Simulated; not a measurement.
# AlSiNH2: geometry optimisation

Computed with an electronic-structure code. Level: RKS wB97M-V/def2-SVPD.

## Step 1: The system as given

SMILES `N#[Si][AlH2]`, 5 atoms, charge 0, spin multiplicity 1.

Atoms are counted from 1 here; the program's logs count them from 0.

Bond lengths: N1–Si2 1.598 Å, Si2–Al3 2.455 Å, Al3–H4 1.588 Å, Al3–H5 1.588 Å. Angles: N1–Si2–Al3 180.0°, Si2–Al3–H4 116.3°, Si2–Al3–H5 116.3°, H4–Al3–H5 127.4°.

Coordinates:

```
N     0.4063   -1.8884    2.3390
Si    0.1922   -0.8933    1.1067
Al   -0.1366    0.6350   -0.7865
H    -1.2864    0.2485   -1.8121
H     0.8245    1.8982   -0.8471
```

## Step 2: Relaxation

input.yaml

```yaml
crystal:
  periodic: [false, false, false]
  atoms:
    - { symbol: "N", position_ang: [0.406271, -1.888435, 2.339017] }
    - { symbol: Si, position_ang: [0.192161, -0.893266, 1.106723] }
    - { symbol: Al, position_ang: [-0.136604, 0.635001, -0.78653] }
    - { symbol: H, position_ang: [-1.286375, 0.248461, -1.812132] }
    - { symbol: H, position_ang: [0.824547, 1.898239, -0.847087] }
basis:
  gaussian: { orbitals: def2-SVPD }
hamiltonian:
  xc: { name: wB97M-V }
output:
  forces: true
relax:
  f_tol: 0.003
  max_steps: 120
```

On the command line:

```sh
> dft run input.yaml --threads 1 --pin off --max-ram 2560MiB --backend cpu --events-out ev --progress --plain --runs-dir out
```

What time and memory should one allow on 1 thread of Arm Neoverse V2, shared host?

About 35 s, with a peak of 0.23 GiB.
